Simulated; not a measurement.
Born–Oppenheimer molecular dynamics of CH₆AlF (9 atoms, charge 0, multiplicity 1). It starts from a rough guess of a transition structure, not a stationary point.

Method: UKS PBE-D4/6-31G*.

```
ensemble                      : NVE (velocity Verlet)
time step                     : 0.5 fs
steps asked                   : 150
starting velocities drawn for : 600 K
seed                          : 209344
```

First frame:

```xyz
9
Properties=species:S:1:pos:R:3
Al -0.348 -1.165 0.173
C -0.003 1.084 -0.090
H -1.055 -2.008 -0.899
H -0.668 -1.462 1.649
H 0.914 0.050 -0.284
F 1.667 -0.898 -0.387
H 0.556 1.703 0.614
H -1.043 1.097 0.276
H -0.020 1.600 -1.052
```

(1) What does the run give?

(2) What happens to the structure?

(3) How do temperature and energy run in time?

Results:

(1) All steps were run.

```yaml
steps_done: 150
time_covered: 75 fs
mean_temperature_over_the_second_half: 1953 K
spread_of_the_potential_energy_over_the_second_half: 20.3 meV per atom
mean_potential_energy_of_the_second_half_above_the_start: -136.1 meV per atom
```

The conserved energy stayed within 0.29 meV per atom of its start (net change -0.11 meV per atom), so the integration is sound. The system heated up, since it started high on the potential surface and ran downhill. A run of 0.075 ps of so small a system gives no equilibrium averages. The orbitals stay closed-shell, which can raise the energy where a bond breaks towards radicals; this wasn't checked here.

(2) The step under study would form Al1–F6, C2–H5 and break Al1–C2, H5–F6. These pairs go: Al1–F6 2.11 → 1.57 Å, C2–H5 1.40 → 1.10 Å, Al1–C2 2.29 → 3.84 Å, H5–F6 1.21 → 5.52 Å. In the last frame they stand as after the step (other bonds may differ from the relaxed reactants and products). Also parted: Al1–H5 1.81 → 4.74 Å. It ends as AlFH2 + CH4. Pairs count as bonded within 1.25 times the sum of covalent radii (0.12 Å more for H–H). This is one draw of velocities; another would differ in detail.

(3) 
```csv
time (fs),T (K),potential energy less start (eV),conserved less start (meV/atom)
0.0,600,0.000,0.00
6.0,750,-0.136,-0.03
12.0,1435,-0.757,-0.18
18.0,1886,-1.165,-0.16
24.0,1799,-1.087,-0.22
30.0,2121,-1.378,-0.22
36.0,2438,-1.665,-0.22
42.0,2047,-1.311,-0.20
48.0,1670,-0.969,-0.08
54.0,1936,-1.210,-0.11
60.0,2223,-1.469,-0.09
66.0,2059,-1.321,-0.05
72.0,1733,-1.025,0.02
```

The run took 9.1 min on 1 thread of Intel(R) Xeon(R) Platinum 8259CL CPU @ 2.50GHz (Skylake/Cascade Lake), on a shared host, peak memory 0.16 GiB.
